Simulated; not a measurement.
Mulliken charges of ClNO from PBE/def2-TZVPP (PBE0-D4/def2-TZVP geometry).

```tsv
atom	x (Å)	y (Å)	z (Å)	charge (e)
Cl1	-0.509	-0.906	0.000	-0.186
N2	0.000	0.970	0.000	0.161
O3	1.113	1.142	0.000	0.025
```

Problem. By hand: the dipole of these point charges (1 e Å = 4.8032 D).

Solution. Σ q r = (0.122, 0.353, 0.000) e Å, of length 0.373 e Å = 1.79 D.

Problem. How does the dipole of the full density compare? (An estimate is asked.)

Solution. Computed: (0.176, 0.292, 0.000) e Å, 1.64 D; the point charges give 1.09 times that, at 12° from its direction.

Point charges leave out the atoms' own dipoles, such as those of lone pairs, and Mulliken's split depends on the basis, so the close match here is no proof of good charges.

Wall-clock time of a run on this molecule: PBE0-D4/def2-TZVP vibrational analysis, 6.5 s. It ran on 2 threads of AMD EPYC 7R13. Shared host; development build.
